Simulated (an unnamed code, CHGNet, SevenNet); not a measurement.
Candidate structures of BN, relaxed level by level: cubic BN; hexagonal BN; wurtzite BN (high-pressure phase). Levels: the machine-learned potential CHGNet 0.3.0 (trained on PBE and PBE+U data), the machine-learned potential SevenNet-l3i5 (trained on PBE and PBE+U data), PBE in the unnamed code (PAW), r²SCAN in the unnamed code (plane waves, PAW).

Q: Which structure has the lowest energy at each level, and how far above it lie the others?

A: Lowest: CHGNet 0.3.0, hexagonal BN; SevenNet-l3i5, hexagonal BN; PBE, hexagonal BN; r²SCAN, hexagonal BN. Energies above the lowest of these candidates, meV/atom:

```
structure                          CHGNet 0.3.0  SevenNet-l3i5  PBE  r²SCAN
---------------------------------  ------------  -------------  ---  ------
hexagonal BN                                  0              0    0       0
cubic BN                                     56             75   77      59
wurtzite BN (high-pressure phase)            73             93   94      78
```

Found unstable where tested (negative elastic eigenvalue or imaginary modes): hexagonal BN with CHGNet 0.3.0.

All these levels agree on the lowest structure.

A measured cell is on file for: hexagonal BN; cubic BN; wurtzite BN (high-pressure phase).

Static-lattice energies; other structures than these can lie lower.

Note: PBE and r²SCAN were run without a dispersion term. This matters for the layer spacing of hexagonal BN and also for its energy against the dense cubic and wurtzite forms, so the order found here may change once dispersion is added.

Machine-learned potentials (CHGNet 0.3.0, SevenNet-l3i5) are trained on DFT data, which may include these solids.

The unnamed code is a program for electronic structure.
